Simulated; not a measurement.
Input file for the program: R-PBE0/def2-TZVPPD on CH2F2 (SMILES FCF) with ghost functions, monomers drawn apart or pushed together. Files ending in .json are basis or fitting sets from the Basis Set Exchange.

Input:
```yaml
crystal:
  periodic: [false, false, false]
  atoms:
    - {symbol: F, position_ang: [-1.26185496, -1.39030629, 5.12318886]}
    - {symbol: C, position_ang: [-0.14846833, -0.66928296, 5.46662055]}
    - {symbol: F, position_ang: [-0.54285629, 0.35285790, 6.28361655]}
    - {symbol: H, position_ang: [0.28231085, -0.25155200, 4.55567033]}
    - {symbol: H, position_ang: [0.51834460, -1.32295314, 6.03170828]}
basis:
  gaussian:
    orbitals: def2-TZVPPD.json
    ghost_atoms:
      - {symbol: C, position_ang: [-0.28235628, -0.60096315, -0.16686685]}
      - {symbol: N, position_ang: [0.25922160, 0.61472378, 0.44706474]}
      - {symbol: H, position_ang: [-1.03063703, -1.03298174, 0.49794776]}
      - {symbol: H, position_ang: [0.51842747, -1.33387373, -0.27681043]}
      - {symbol: H, position_ang: [-0.74243522, -0.45189035, -1.15176554]}
      - {symbol: H, position_ang: [-0.46966179, 1.30864798, 0.56599624]}
      - {symbol: H, position_ang: [0.96804064, 1.03219841, -0.14408010]}
hamiltonian:
  xc: {name: PBE0}
scf: {lower_state_search: off}
```

Question: Predict the final total energy.

Answer: -238.8565 hartree.

Question: How many basis functions does it have, and what does it roughly cost on one machine?

Answer: 310 functions; around 5 core-seconds (rough).
